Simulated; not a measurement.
**CH₅BF radical: a reaction over two bond lengths**

How does the energy of the system BH₃ + CH₂F, spin multiplicity 2 change over two coordinates at once? A grid of runs gives the map.

Computed with an electronic-structure code. Level: UHF/def2-SVP.

### 1 Reference run: CH5BF radical, relaxed

File input.yaml:

```yaml
crystal:
  periodic: [false, false, false]
  atoms:
    - { symbol: H, position_ang: [-0.646492, -0.880434, -0.245104] }
    - { symbol: B, position_ang: [0.265674, -0.426836, 0.876024] }
    - { symbol: C, position_ang: [-0.094897, 0.35566, -0.587444] }
    - { symbol: F, position_ang: [-1.356166, 0.912158, -0.735026] }
    - { symbol: H, position_ang: [1.275897, -1.090755, 0.809143] }
    - { symbol: H, position_ang: [-0.311712, -0.006395, 1.849648] }
    - { symbol: H, position_ang: [0.614266, 1.228236, -0.419243] }
    - { symbol: H, position_ang: [0.25343, -0.091734, -1.547997] }
magnetization:
  spin_polarized: true
  initial_magnetization: 1
basis:
  gaussian: { orbitals: def2-SVP }
hamiltonian:
  xc: hf
output:
  forces: true
relax:
  f_tol: 0.02
  max_steps: 120
  constraints: [{ distance: [0, 2] }, { distance: [0, 1] }]
  escape_saddle: false
```

Run with:

```sh
> dft run input.yaml --threads 1 --pin off --max-ram 2560MiB --backend cpu --events-out ev --progress --plain --runs-dir out
```

Standard output (excerpt; [...] marks lines left out):

```text
Warning: RAYON_NUM_THREADS=1 ignored (pool sized by the plan → 1); use --threads N
[...]
Functional definition: HF
[...]
742 factors; integrals over basis functions are off by at most 2.7e-4 eV
[...]
mean field -4479.34858576 eV, -164.6130243151 hartree, gradient 5.0e-5 eV, S^2 0.761451; 0 other end points of the search recorded, 0 dependent functions left out
[...]
reference -4479.34858576 eV, -164.6130243151 hartree; 13, 12 occupied and 54, 55 virtual orbitals, 742 factors
relax step   1: F+E_penalty+E_count = -4479.34858576 eV  Δ(F+E_penalty+E_count) = +0.000e0 eV  max|allowed force component| = 1.112e0 eV/Å  Δτ_max = 0.0000 Å  (40 SCF iters, accepted)
[...]
relax step   4: F+E_penalty+E_count = -4479.40187377 eV  Δ(F+E_penalty+E_count) = -2.390e-4 eV  max|allowed force component| = 4.228e-2 eV/Å  Δτ_max = 0.0041 Å  (34 SCF iters, accepted)
[...]
relax step   5: F+E_penalty+E_count = -4479.40194752 eV  Δ(F+E_penalty+E_count) = -7.375e-5 eV  max|allowed force component| = 1.212e-2 eV/Å  Δτ_max = 0.0027 Å  (34 SCF iters, accepted)
  distance H 0 - C 2 held at 1.396203 Å   reaction = -2.0017e0 eV/Å
  distance H 0 - B 1 held at 1.514835 Å   reaction = +2.5169e0 eV/Å
742 factors; integrals over basis functions are off by at most 2.6e-4 eV
mean field -4479.40194752 eV, -164.6149853236 hartree, gradient 1.7e-5 eV, S^2 0.760997; 1 other end points of the search recorded, 0 dependent functions left out
[...]
reference -4479.40194752 eV, -164.6149853236 hartree; 13, 12 occupied and 54, 55 virtual orbitals, 742 factors
Total energy: -4479.40194752 eV, -164.6149853236 hartree
Atom 0 at    -0.642312    -0.872562    -0.256748 Å, force     0.714131    -1.031104     2.350808 eV/Å
Atom 1 at     0.265465    -0.427263     0.871248 Å, force    -1.508523    -0.748701    -1.862079 eV/Å
Atom 2 at    -0.082945     0.363116    -0.587790 Å, force     0.799372     1.774153    -0.482167 eV/Å
Atom 3 at    -1.325927     0.899352    -0.716624 Å, force    -0.003916     0.004428    -0.001970 eV/Å
Atom 4 at     1.264534    -1.079276     0.832767 Å, force     0.000277     0.000784     0.000035 eV/Å
Atom 5 at    -0.310439    -0.022865     1.831927 Å, force    -0.000294     0.000035    -0.004806 eV/Å
Atom 6 at     0.604200     1.224354    -0.442988 Å, force     0.002170    -0.002091    -0.002544 eV/Å
Atom 7 at     0.227424    -0.084956    -1.531791 Å, force    -0.003217     0.002497     0.002723 eV/Å
Dipole moment:     0.329858    -0.021494    -0.193174 e Å
```

It took 6.1 s on 1 thread of Arm Neoverse V1, shared host; peak memory 0.12 GiB.

The steps of the relaxation:

```tsv
step	energy from step 1 (eV)	largest force component (eV/Å)
1	0.0000	1.1122
2	-0.0496	0.2721
3	-0.0530	0.0919
4	-0.0533	0.0423
5	-0.0534	0.0121
```

Close pairs (by a distance rule), those that changed most:

```tsv
bond	before (Å)	after (Å)	change (Å)
C3–F4	1.386	1.360	-0.027
C3–H7	1.137	1.111	-0.026
C3–H8	1.115	1.090	-0.025
B2–H5	1.211	1.194	-0.017
B2–H6	1.208	1.191	-0.017
B2–C3	1.698	1.696	-0.003
```

### 2 Setting up the map

- distance H1–C3 (bond that forms): 13 values from 0.963 to 2.163 Å
- distance H1–B2 (bond that breaks): 13 values from 1.035 to 2.235 Å

Relaxed at each point: all other coordinates. Energies count from a guessed transition structure relaxed with its forming and breaking bonds held. Points are written as (first, second).

Below, 3 of the grid's runs; all are launched alike.

### 3 The run at (1.801 Å, 1.873 Å)

File input.yaml:

```yaml
crystal:
  periodic: [false, false, false]
  atoms:
    - { symbol: H, position_ang: [-0.889528, -1.145814, -0.2978] }
    - { symbol: B, position_ang: [0.333843, -0.293381, 0.835712] }
    - { symbol: C, position_ang: [-0.022205, 0.413628, -0.54171] }
    - { symbol: F, position_ang: [-1.28064, 0.929568, -0.661977] }
    - { symbol: H, position_ang: [1.299871, -1.0023, 0.847888] }
    - { symbol: H, position_ang: [-0.341973, -0.091831, 1.801457] }
    - { symbol: H, position_ang: [0.661587, 1.284139, -0.514105] }
    - { symbol: H, position_ang: [0.239045, -0.094109, -1.469464] }
magnetization:
  spin_polarized: true
  initial_magnetization: 1
basis:
  gaussian: { orbitals: def2-SVP }
hamiltonian:
  xc: hf
output:
  forces: true
relax:
  f_tol: 0.02
  max_steps: 50
  escape_saddle: false
  constraints: [{ distance: [0, 2] }, { distance: [0, 1] }]
```

Run with:

```sh
> dft run input.yaml --threads 1 --pin off --max-ram 2560MiB --backend cpu --events-out ev --progress --plain --runs-dir out
```

Standard output:

```text
Warning: RAYON_NUM_THREADS=1 ignored (pool sized by the plan → 1); use --threads N
The last accepted step is kept in <dir> (removed where the run ends without a failure and the disk answers)
Engine: dft, aarch64-unknown-linux-gnu
[... 1 set-up line as earlier in the session ...]
  exchange = exact_x
  correlation = 0
744 factors; integrals over basis functions are off by at most 3.1e-4 eV
mean field evaluation 1: about -4477.3633 eV, gradient 1.6e1 eV
mean field evaluation 2: about -4477.4725 eV, gradient 1.6e1 eV
mean field evaluation 4: about -4479.5483 eV, gradient 3.2e0 eV
mean field evaluation 8: about -4479.7567 eV, gradient 1.9e-1 eV
mean field -4479.75785991 eV, -164.6280648629 hartree, gradient 1.3e-5 eV, S^2 0.759605; 0 other end points of the search recorded, 0 dependent functions left out
the calculation of the forces begins
reference -4479.75785991 eV, -164.6280648629 hartree; 13, 12 occupied and 54, 55 virtual orbitals, 744 factors
relax step   1: F+E_penalty+E_count = -4479.75785991 eV  Δ(F+E_penalty+E_count) = +0.000e0 eV  max|allowed force component| = 3.532e-1 eV/Å  Δτ_max = 0.0000 Å  (41 SCF iters, accepted)
  distance H 0 - C 2 held at 1.801000 Å   reaction = -2.0169e0 eV/Å
  distance H 0 - B 1 held at 1.873000 Å   reaction = +8.9507e-1 eV/Å
these checks for a lower state are left out or cut short: starts, cluster_reference, orbital_swaps, neighbouring_geometries, increment
744 factors; integrals over basis functions are off by at most 3.4e-4 eV
mean field evaluation 16: about -4479.6039 eV, gradient 4.4e-2 eV
mean field -4479.72485416 eV, -164.6268519237 hartree, gradient 4.3e-5 eV, S^2 0.759990; 0 other end points of the search recorded, 0 dependent functions left out
the calculation of the forces begins
reference -4479.72485416 eV, -164.6268519237 hartree; 13, 12 occupied and 54, 55 virtual orbitals, 744 factors
relax step   2: F+E_penalty+E_count = -4479.72485416 eV  Δ(F+E_penalty+E_count) = +3.301e-2 eV  max|allowed force component| = 5.867e-1 eV/Å  Δτ_max = 0.0954 Å  (39 SCF iters, rejected (line search))
  distance H 0 - C 2 held at 1.801000 Å   reaction = -1.4958e0 eV/Å
  distance H 0 - B 1 held at 1.873000 Å   reaction = -9.8489e-2 eV/Å
these checks for a lower state are left out or cut short: starts, cluster_reference, orbital_swaps, neighbouring_geometries, increment
744 factors; integrals over basis functions are off by at most 3.3e-4 eV
mean field -4479.78043651 eV, -164.6288945376 hartree, gradient 4.9e-5 eV, S^2 0.759354; 0 other end points of the search recorded, 0 dependent functions left out
the calculation of the forces begins
reference -4479.78043651 eV, -164.6288945376 hartree; 13, 12 occupied and 54, 55 virtual orbitals, 744 factors
relax step   3: F+E_penalty+E_count = -4479.78043651 eV  Δ(F+E_penalty+E_count) = -2.258e-2 eV  max|allowed force component| = 9.549e-2 eV/Å  Δτ_max = 0.0435 Å  (38 SCF iters, accepted)
  distance H 0 - C 2 held at 1.801000 Å   reaction = -1.7831e0 eV/Å
  distance H 0 - B 1 held at 1.873000 Å   reaction = +4.4410e-1 eV/Å
these checks for a lower state are left out or cut short: starts, cluster_reference, orbital_swaps, neighbouring_geometries, increment
744 factors; integrals over basis functions are off by at most 3.5e-4 eV
mean field evaluation 32: about -4479.7805 eV, gradient 8.6e-4 eV
mean field -4479.78054847 eV, -164.6288986520 hartree, gradient 5.4e-5 eV, S^2 0.759003; 0 other end points of the search recorded, 0 dependent functions left out
the calculation of the forces begins
reference -4479.78054847 eV, -164.6288986520 hartree; 13, 12 occupied and 54, 55 virtual orbitals, 744 factors
relax step   4: F+E_penalty+E_count = -4479.78054847 eV  Δ(F+E_penalty+E_count) = -1.120e-4 eV  max|allowed force component| = 6.932e-2 eV/Å  Δτ_max = 0.0395 Å  (37 SCF iters, accepted)
  distance H 0 - C 2 held at 1.801000 Å   reaction = -1.8049e0 eV/Å
  distance H 0 - B 1 held at 1.873000 Å   reaction = +4.5638e-1 eV/Å
these checks for a lower state are left out or cut short: starts, cluster_reference, orbital_swaps, neighbouring_geometries, increment
744 factors; integrals over basis functions are off by at most 3.4e-4 eV
mean field -4479.78157269 eV, -164.6289362912 hartree, gradient 1.8e-5 eV, S^2 0.759043; 0 other end points of the search recorded, 0 dependent functions left out
the calculation of the forces begins
reference -4479.78157269 eV, -164.6289362912 hartree; 13, 12 occupied and 54, 55 virtual orbitals, 744 factors
relax step   5: F+E_penalty+E_count = -4479.78157269 eV  Δ(F+E_penalty+E_count) = -1.024e-3 eV  max|allowed force component| = 1.951e-2 eV/Å  Δτ_max = 0.0226 Å  (31 SCF iters, accepted)
  distance H 0 - C 2 held at 1.801000 Å   reaction = -1.7966e0 eV/Å
  distance H 0 - B 1 held at 1.873000 Å   reaction = +4.6055e-1 eV/Å
744 factors; integrals over basis functions are off by at most 3.4e-4 eV
mean field -4479.78157269 eV, -164.6289362912 hartree, gradient 1.8e-5 eV, S^2 0.759043; 1 other end points of the search recorded, 0 dependent functions left out
the calculation of the forces begins
reference -4479.78157269 eV, -164.6289362912 hartree; 13, 12 occupied and 54, 55 virtual orbitals, 744 factors
Total energy: -4479.78157269 eV, -164.6289362912 hartree
Atom 0 at    -0.904606    -1.136674    -0.336162 Å, force    -0.581796    -1.345312     0.485576 eV/Å
Atom 1 at     0.313643    -0.313576     0.824228 Å, force    -0.293601    -0.200479    -0.289420 eV/Å
Atom 2 at    -0.019323     0.418687    -0.537967 Å, force     0.896386     1.549944    -0.193845 eV/Å
Atom 3 at    -1.281373     0.929492    -0.645665 Å, force    -0.000248    -0.000805     0.007011 eV/Å
Atom 4 at     1.316486    -0.969285     0.863162 Å, force    -0.019508     0.003260     0.006831 eV/Å
Atom 5 at    -0.330363    -0.094464     1.807394 Å, force     0.007629    -0.004927    -0.005404 eV/Å
Atom 6 at     0.673733     1.283611    -0.523298 Å, force    -0.013966    -0.005895    -0.010523 eV/Å
Atom 7 at     0.231802    -0.117891    -1.451690 Å, force     0.005103     0.004215    -0.000228 eV/Å
Dipole moment:     0.374156    -0.096499    -0.046393 e Å
```

Wall time 6 s (1 thread of Arm Neoverse V1, shared host); peak memory 0.12 GiB.

Step by step: (the energy doesn't fall at every step)

```tsv
step	energy from step 1 (eV)	largest force component (eV/Å)
1	0.0000	0.3532
2	0.0330	0.5867
3	-0.0226	0.0955
4	-0.0227	0.0693
5	-0.0237	0.0195
```

Distances of close pairs at the start and the end, largest changes first:

```tsv
bond	before (Å)	after (Å)	change (Å)
B2–C3	1.589	1.582	-0.007
C3–H7	1.107	1.108	+0.001
B2–H5	1.198	1.199	+0.001
C3–H8	1.089	1.089	-0.000
C3–F4	1.365	1.366	+0.000
B2–H6	1.196	1.196	-0.000
```

Energy on the map's scale: −0.38 eV.

[end of part 1 of 2]
